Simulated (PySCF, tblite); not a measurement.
Isomers of C5H10N (doublet state), one GFN2-xTB conformer each. Single-point energies are computed at B3LYP/pcH-1 (PySCF, gas phase, no added dispersion term), electronic only. GFN2-xTB treats the open shell by occupation alone, and not every SCF solution was tested for stability.

```tsv
SMILES	GFN2-xTB relative energy (kcal/mol)
CCN1C[CH]C1	28.1
C[C@@H]1CC[CH]N1	1.9
CN1[CH]CCC1	0.0
CC[C]1CCN1	20.1
```

Conformers: `[CH3:1][CH2:2][N:3]1[CH2:4][CH:5][CH2:6]1` (doublet state) with C1–C2–N3–C4 178°; `[CH3:1][C@@H:2]1[CH2:3][CH2:4][CH:5][NH:6]1` (doublet state) with C1–C2–C3–C4 -153°, C2–C3–C4–C5 30°, C3–C4–C5–N6 -17°, C4–C5–N6–C2 -5°; `[CH3:1][N:2]1[CH:3][CH2:4][CH2:5][CH2:6]1` (doublet state) with C1–N2–C3–C4 146°, N2–C3–C4–C5 17°, C3–C4–C5–C6 -30°, C4–C5–C6–N2 33°; `[CH3:1][CH2:2][C:3]1[CH2:4][CH2:5][NH:6]1` (doublet state) with C1–C2–C3–C4 -173°, C2–C3–C4–C5 -152°, C3–C4–C5–N6 10°, C4–C5–N6–C3 -11°, C2–C3–N6–C5 155°.

**Question.** What does B3LYP/pcH-1 give for the same structures?

**Answer.** 
```json
{"SMILES": "C[C@@H]1CC[CH]N1", "B3LYP/pcH-1 E (Eh)": "-251.27238", "B3LYP/pcH-1 (kcal/mol)": "0.0", "GFN2-xTB (kcal/mol)": "1.9", "point group": "C1"}
{"SMILES": "CN1[CH]CCC1", "B3LYP/pcH-1 E (Eh)": "-251.26405", "B3LYP/pcH-1 (kcal/mol)": "5.2", "GFN2-xTB (kcal/mol)": "0.0", "point group": "C1"}
{"SMILES": "CC[C]1CCN1", "B3LYP/pcH-1 E (Eh)": "-251.24142", "B3LYP/pcH-1 (kcal/mol)": "19.4", "GFN2-xTB (kcal/mol)": "20.1", "point group": "C1"}
{"SMILES": "CCN1C[CH]C1", "B3LYP/pcH-1 E (Eh)": "-251.21673", "B3LYP/pcH-1 (kcal/mol)": "34.9", "GFN2-xTB (kcal/mol)": "28.1", "point group": "C1"}
```

GFN2-xTB puts CN1[CH]CCC1 lowest instead; measured from each level's own lowest isomer, the values differ by up to 6.8 kcal/mol (CCN1C[CH]C1: 28.1 against 34.9). As drawn, the lowest has an N–H bond, which the highest lacks; the highest has a four-membered ring, which the lowest lacks.

**Question.** What happens when harmonic zero-point energies from GFN2-xTB frequencies are added?

**Answer.** 
```json
{"SMILES": "C[C@@H]1CC[CH]N1", "ZPE (kcal/mol)": "88.0", "electronic (kcal/mol)": "0.0", "with ZPE (kcal/mol)": "0.0"}
{"SMILES": "CN1[CH]CCC1", "ZPE (kcal/mol)": "87.7", "electronic (kcal/mol)": "5.2", "with ZPE (kcal/mol)": "4.9"}
{"SMILES": "CC[C]1CCN1", "ZPE (kcal/mol)": "87.6", "electronic (kcal/mol)": "19.4", "with ZPE (kcal/mol)": "19.1"}
{"SMILES": "CCN1C[CH]C1", "ZPE (kcal/mol)": "86.5", "electronic (kcal/mol)": "34.9", "with ZPE (kcal/mol)": "33.5"}
```

The zero-point energies span 1.5 kcal/mol. The order is unchanged.

**Question.** As an exercise, what shares would exp(−E/RT) give at 2000 K from these electronic energies alone (no entropy, no degeneracies)?

**Answer.** RT = 3.974 kcal/mol: C[C@@H]1CC[CH]N1 78.4 %, CN1[CH]CCC1 21.0 %, CC[C]1CCN1 0.6 %, CCN1C[CH]C1 under 0.1 %.

Wall-clock times with 16 atoms in the input: PySCF (4 runs), 35 s to 1.7 min each. They ran on one thread of Arm Neoverse V2 or Intel Xeon at 2.5 GHz. The times give a sense of scale. The hosts were shared, so the times are rough.
